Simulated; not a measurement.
We consider HgI₂ (P4₂/nmc, No. 137), described by PBE (PAW).

Numerical settings: plane-wave cutoff 520 eV, 8×8×4 k mesh (along the axes of the cell as run), Fermi–Dirac smearing 0.01 eV, scalar-relativistic PAW data made under PBE.

Computed at the level's own relaxed cell.

Q: What does this level give for the lattice parameter a and c axis length?

A: 
- lattice parameter a: 4.512 Å
- c axis length: 13.923 Å

Note: the cell is over a tenth larger than the published one: the level's own overestimate first of all, though another phase or state, or a fault of the published cell, is possible; the relaxation could not lower the start's symmetry, so the cell can be a saddle point above a distorted one; the cell has widely spaced layers and the level no dispersion term, so their spacing and the moduli can rest on weak binding.

Spin–orbit coupling is not included; it can shift volumes and moduli of such heavy elements.

Computed values are for the static lattice.

The result took very roughly 6 core-minutes.
